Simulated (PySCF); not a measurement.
Species: N-ethylacetamide, C₄H₉NO.
SMILES with atom numbers: `[CH3:1][CH2:2][NH:3][C:4]([CH3:5])=[O:6]` (hydrogens: H7, H8, H9 on C1; H10, H11 on C2; H12 on N3; H13, H14, H15 on C5)

The same species was optimised twice, with GFN2-xTB and with PBE0-D3(BJ)/def2-SVP (PySCF), and the same property calculations (PySCF, gas phase) were run on both structures.

```csv
coordinate,GFN2-xTB,PBE0-D3(BJ)/def2-SVP,change
N3–C4 (Å),1.354,1.363,+0.009
C1–C2 (Å),1.525,1.521,-0.004
C4=O6 (Å),1.211,1.215,+0.004
C4–C5 (Å),1.516,1.513,-0.003
C2–N3 (Å),1.445,1.443,-0.002
N3–C4–C5 (°),113.3,115.1,+1.8
C1–C2–N3 (°),111.7,113.4,+1.7
C5–C4–O6 (°),123.7,122.2,-1.5
C2–N3–C4 (°),123.1,122.0,-1.1
N3–C4–O6 (°),123.0,122.7,-0.3
C1–C2–N3–C4 (°),113,99,-14
C2–N3–C4–C5 (°),-177,-175,+2
```

Rotational constants: A = 7520, B = 2072, C = 1814 MHz (GFN2-xTB) against A = 7396, B = 2100, C = 1873 MHz (PBE0-D3(BJ)/def2-SVP). Point groups within 0.08 Å: C1 and C1. Atoms that the bonding makes alike are paired by their places after alignment.

On the GFN2-xTB structure: HOMO (eV) -7.20 [PBE0/pcSseg-1]; LUMO (eV) 0.95 [PBE0/pcSseg-1]; dipole (D) 3.82 [PBE0/pcSseg-1]; GIAO shielding of C1 (ppm) 167.8 [PBE0/pcSseg-1]; GIAO shielding of C2 (ppm) 151.3 [PBE0/pcSseg-1]; GIAO shielding of N3 (ppm) 128.9 [PBE0/pcSseg-1]; GIAO shielding of C4 (ppm) 19.0 [PBE0/pcSseg-1]; GIAO shielding of C5 (ppm) 162.6 [PBE0/pcSseg-1]; GIAO shielding of O6 (ppm) -81.7 [PBE0/pcSseg-1].

**Question.** What do these properties become on the PBE0-D3(BJ)/def2-SVP structure?

**Answer.** 
```csv
property,level,on GFN2-xTB,on PBE0-D3(BJ)/def2-SVP,change
HOMO (eV),PBE0/pcSseg-1,-7.20,-7.18,+0.02
LUMO (eV),PBE0/pcSseg-1,0.95,0.88,-0.07
dipole (D),PBE0/pcSseg-1,3.82,3.71,-0.11
"energy, GFN2-xTB geometry as zero (kcal/mol)",PBE0/pcSseg-1,0.0,-0.7,-0.7
GIAO shielding of C1 (ppm),PBE0/pcSseg-1,167.8,166.4,-1.4
GIAO shielding of C2 (ppm),PBE0/pcSseg-1,151.3,150.3,-1.0
GIAO shielding of N3 (ppm),PBE0/pcSseg-1,128.9,125.4,-3.5
GIAO shielding of C4 (ppm),PBE0/pcSseg-1,19.0,16.6,-2.4
GIAO shielding of C5 (ppm),PBE0/pcSseg-1,162.6,160.6,-2.0
GIAO shielding of O6 (ppm),PBE0/pcSseg-1,-81.7,-78.8,+2.9
```

The heavy atoms differ by 0.101 Å rms after alignment (one structure mirrored). Among the bonds compared N3–C4 changes most (+0.009 Å). Changes are differences of the printed values. Neither structure is proved a minimum here.

Shape of the structure used: `[CH3:1][CH2:2][NH:3][C:4]([CH3:5])=[O:6]`: C1–C2–N3–C4 99°, C2–N3–C4–C5 -175°.

Wall time of the runs with 15 atoms in the input: PBE0/pcSseg-1 NMR shielding (2 runs), 15 to 16 s each; PBE0-D3(BJ)/def2-SVP geometry optimisation, 51 s. They ran on one thread (processor not recorded). Each time covers all that its run computed.
